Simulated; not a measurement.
**Rock-salt SrTe**

The numbers are results of PBE (plane waves, PAW), not measurements.

Run with plane-wave cutoff 520 eV, 12×12×12 k mesh, perturbation theory, force constants from a 4×4×4 q mesh, scalar-relativistic PAW data made under PBE.

Cell: relaxed at this level.

```
Quantity                   Value
-----------------  -------------
TO(Γ) frequency         111 cm⁻¹
LO(Γ) frequency         157 cm⁻¹
zero-point energy  0.017 eV/atom
```

Spin–orbit coupling is not included.
